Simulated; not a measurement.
**Relative stability**

The two ends of one reaction step of C3H4OS, closed shell (PBE0-D4/def2-TZVP).

A:

```
atom    x (Å)    y (Å)    z (Å)
  H1  -0.3449  -1.8170  -2.2049
  S2   0.2819  -1.5890  -1.0415
  C3  -0.5393  -0.0120  -0.8162
  C4  -0.1796   0.7267   0.4106
  C5   0.6913   0.3165   1.3233
  O6  -1.3315   0.4147  -1.6127
  H7  -0.7058   1.6709   0.5081
  H8   0.9058   0.9146   2.2008
  H9   1.2221  -0.6255   1.2325
```

B:

```tsv
atom	x (Å)	y (Å)	z (Å)
H1	-1.1589	-0.6627	-2.3435
S2	0.5487	-1.8478	-0.8999
C3	-0.2344	-0.4234	-0.7437
C4	-0.1037	0.5414	0.3476
C5	0.7021	0.3673	1.3891
O6	-1.1130	0.0114	-1.6491
H7	-0.7192	1.4307	0.2545
H8	0.7667	1.1094	2.1752
H9	1.3119	-0.5261	1.4697
```

Computed with an electronic-structure code (basis: def2-TZVPP); correlated methods freeze the cores. B3LYP uses VWN-RPA correlation.

Which structure is lower at CCSD(T), and by how much? (To be estimated.)

By the calculation: A, by 1.22 kcal/mol (electronic energy, against the other). By their contacts, A is C₃H₄OS ([CH2][CH][C]([O])[SH]) and B is C₃H₄OS (C=CC(O)=S).

Do the other methods give the same order? (A judgement: the text doesn't fix the answer.)

Computed: Not all: SPW92 gives the other order.

```tsv
method	E(B) − E(A) (kcal/mol)
SPW92	-1.10
PBE-D4	1.47
BLYP-D4	2.39
r2SCAN-D4	1.39
B97M-V	1.30
PBE0-D4	0.79
B3LYP-D4	1.63
r2SCAN0-D4	0.64
BHLYP-D4	1.20
CAM-B3LYP-D4	1.47
wB97X-V	2.10
wB97M-V	0.78
B2PLYP	1.26
PBE-QIDH	0.44
RPA on PBE	1.84
HF	2.42
MP2	0.57
CCSD	1.65
CCSD(T)	1.22
```

T1 diagnostic: at most 0.018. The restricted Hartree–Fock reference is unstable towards an unrestricted one at one or more of these structures.

Labels in which every atom is bracketed show which atoms are joined, not bond orders.

For scale, one of the runs: CCSD(T)/def2-TZVPP, 222 basis functions (an equivalent command: `dft run in.yaml --threads 4`). Hardware: 4 CPU threads, shared host. Wall time 26 s; peak host memory 3.9 GiB.
